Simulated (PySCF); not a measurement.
# C4H6 (1,2-butadiene) at 6 levels

We compute a comparison of 6 runs (HF/3-21G, BHLYP/cc-pVDZ, TPSS/cc-pVDZ, r2SCAN/cc-pVDZ, wB97X/cc-pVDZ, SCS-MP2/cc-pVDZ) of C4H6 (1,2-butadiene). 

The results are computed with PySCF 2.14.0.

2 further runs of the same task are left out: 2 set aside as unsound or not needed.

## Step 1: The structure to begin with

C4H6: 10 atoms, total charge 0, spin state singlet. SMILES: `C=C=CC`. The C1–H6 distance was set to 1.628 Å, away from the relaxed value. At this shape a bond of the SMILES string is far longer than usual.

Bond lengths: C1–C2 1.301 Å, C2–C3 1.301 Å, C3–C4 1.498 Å, C1–H5 1.086 Å, C3–H7 1.089 Å, C4–H8 1.094 Å, C4–H9 1.090 Å, C4–H10 1.094 Å. Some angles: C1–C2–C3 179.8°, C2–C3–C4 124.8°, C2–C1–H5 121.3°, C2–C3–H7 117.8°, C4–C3–H7 117.3°, C3–C4–H8 110.7°, C3–C4–H9 111.2°, C3–C4–H10 110.7°, H8–C4–H9 108.4°, H8–C4–H10 107.1°. A long bond or contact: C1–H6 1.628 Å.

## Step 2: The energy at HF/3-21G (run 1)

The input, input.py:

```python
from pyscf import gto, scf

molecule = gto.M(
    atom=[
    ('C', (-1.131253, 1.137532, -0.984614)),
    ('C', (-0.318113, 0.153312, -0.735904)),
    ('C', (0.492547, -0.832508, -0.482564)),
    ('C', (0.410997, -1.719338, 0.721406)),
    ('H', (-2.041643, 0.986432, -1.556414)),
    ('H', (-0.821990, 2.645600, -0.453790)),
    ('H', (1.290637, -1.030598, -1.196154)),
    ('H', (0.277637, -2.763878, 0.424906)),
    ('H', (-0.421073, -1.434858, 1.365366)),
    ('H', (1.334537, -1.665688, 1.305366)),
],
    max_memory=1860,
    spin=0,
    basis='3-21g',
    verbose=3,
)

myscf = scf.RHF(molecule)
myscf.conv_tol = 1e-10
myscf.kernel()
if not myscf.converged:
    myscf = myscf.newton().run(myscf.mo_coeff, myscf.mo_occ)

etot = myscf.e_tot
print(f'total energy: {etot:.8f} hartree')
```

Launch:

```
$ OMP_NUM_THREADS=1 python input.py
```

The log of the run:

```text
converged SCF energy = -153.953114006499
total energy: -153.95311401 hartree
```

Wall time 0.7 s (1 thread of Arm Neoverse V1, shared host); peak memory 0.1 GiB.

## Step 3: A single-point energy at BHLYP/cc-pVDZ (run 2)

The input, input.py:

```python
from pyscf import gto, dft

mol = gto.Mole()
mol.atom = [
    ('C', (-1.131253, 1.137532, -0.984614)),
    ('C', (-0.318113, 0.153312, -0.735904)),
    ('C', (0.492547, -0.832508, -0.482564)),
    ('C', (0.410997, -1.719338, 0.721406)),
    ('H', (-2.041643, 0.986432, -1.556414)),
    ('H', (-0.821990, 2.645600, -0.453790)),
    ('H', (1.290637, -1.030598, -1.196154)),
    ('H', (0.277637, -2.763878, 0.424906)),
    ('H', (-0.421073, -1.434858, 1.365366)),
    ('H', (1.334537, -1.665688, 1.305366)),
]
mol.max_memory = 1860
mol.verbose = 3
mol.basis = 'cc-pvdz'
mol.build()

mf = dft.RKS(mol)
mf.xc = 'bhandhlyp'
mf.conv_tol = 1e-10
mf.grids.level = 5
mf.kernel()
if not mf.converged:
    mf = mf.newton().run(mf.mo_coeff, mf.mo_occ)

energy = mf.e_tot
print('E(%s) = %.9f' % ('BHLYP', energy))
```

Launch:

```
$ OMP_NUM_THREADS=1 python input.py
```

The log of the run:

```text
converged SCF energy = -155.794508447825
E(BHLYP) = -155.794508448
```

It took 20 s on 1 thread of Arm Neoverse V1, shared host; peak memory 0.42 GiB.

Runs 3 to 5 aren't shown in full; the table further down has their settings and results.

## Step 4: A single-point energy at SCS-MP2/cc-pVDZ (run 6)

The input, input.xyz:

```xyz
10
C4H6
C     -1.131253     1.137532    -0.984614
C     -0.318113     0.153312    -0.735904
C      0.492547    -0.832508    -0.482564
C      0.410997    -1.719338     0.721406
H     -2.041643     0.986432    -1.556414
H     -0.821990     2.645600    -0.453790
H      1.290637    -1.030598    -1.196154
H      0.277637    -2.763878     0.424906
H     -0.421073    -1.434858     1.365366
H      1.334537    -1.665688     1.305366
```

The input, input.py:

```python
from pyscf import gto, scf, mp

mol = gto.M(
    atom='input.xyz',
    verbose=3,
    basis='cc-pvdz',
    max_memory=1860,
)

myscf = scf.RHF(mol)
myscf.conv_tol = 1e-10
myscf.kernel()
if not myscf.converged:
    myscf = myscf.newton().run(myscf.mo_coeff, myscf.mo_occ)

pt = mp.MP2(myscf, frozen=4).run()
energy = myscf.e_tot + 1.2 * pt.e_corr_os + pt.e_corr_ss / 3
print('E(%s) = %.9f' % ('SCS-MP2', energy))
```

Launch:

```
$ OMP_NUM_THREADS=1 python input.py
```

The log of the run:

```text
converged SCF energy = -154.82609407272
E(RMP2) = -155.36994556673  E_corr = -0.543851494010875
E(SCS-RMP2) = -155.368006507323  E_corr = -0.541912434603414
E(SCS-MP2) = -155.368006507
```

It took 2 s on 1 thread of Arm Neoverse V1, shared host; peak memory 0.19 GiB.

## Step 5: Overview of the runs

```csv
run,level,integration grid,frozen core orbitals,energy (Eh),dipole moment (D) of the reference,HOMO energy (eV),LUMO energy (eV),wall time
1,HF/3-21G,–,–,-153.953114,0.89,-9.42,3.25,0.7 s
2,BHLYP/cc-pVDZ,5,–,-155.794508,1.01,-8.02,0.18,20 s
3,TPSS/cc-pVDZ,5,–,-155.940925,1.14,-6.04,-1.62,44 s
4,r2SCAN/cc-pVDZ,5,–,-155.805814,1.12,-6.19,-1.65,42 s
5,wB97X/cc-pVDZ,5,–,-155.853390,0.95,-9.32,1.30,26 s
6,SCS-MP2/cc-pVDZ,–,4,-155.368007,1.06,-9.52,2.81,2 s
```

## Step 6: Outcome

| quantity | value |
| --- | --- |
| run 6: total energy | -155.36801 Eh |
| run 6: dipole moment (Hartree–Fock density) | 1.06 D |
| run 6: HOMO energy (Hartree–Fock orbitals) | -9.52 eV |
| run 6: LUMO energy (Hartree–Fock orbitals) | 2.81 eV |
| run 6: HOMO–LUMO gap (Hartree–Fock orbitals) | 12.33 eV |
| run 6: correlation energy (4 core orbitals frozen) | -541.9 mEh |

**Reading.** Over runs 1, 2, 3, 4, 5 the dipole moment (its size) runs from 0.89 D (HF/3-21G) to 1.14 D (TPSS/cc-pVDZ). The two ends differ in method and basis. Over runs 1, 2, 3, 4, 5 the HOMO–LUMO gap runs from 4.42 eV (TPSS/cc-pVDZ) to 12.68 eV (HF/3-21G). Totals of different functionals can't be ranked against each other. All runs together took 2.2 min, the longest 44 s.
